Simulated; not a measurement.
The gradient vanishes at this geometry of SH(CH3) (point group Cs).

```xyz
6

S      0.9924     0.0000    -0.9712
H      1.9078     0.0000     0.0253
C     -0.4865     0.0000     0.0942
H     -1.3480     0.0000    -0.5853
H     -0.5328    -0.9003     0.7185
H     -0.5328     0.9003     0.7185
```
Charge 0, spin multiplicity 1.

Q: A frequency calculation with PBE/def2-TZVP, restricted follows. What does it show?

A: Minimum. Vibrational wavenumbers (cm⁻¹): 236, 692, 778, 938, 1060, 1305, 1421, 1435, 2615, 2987, 3072, 3077.
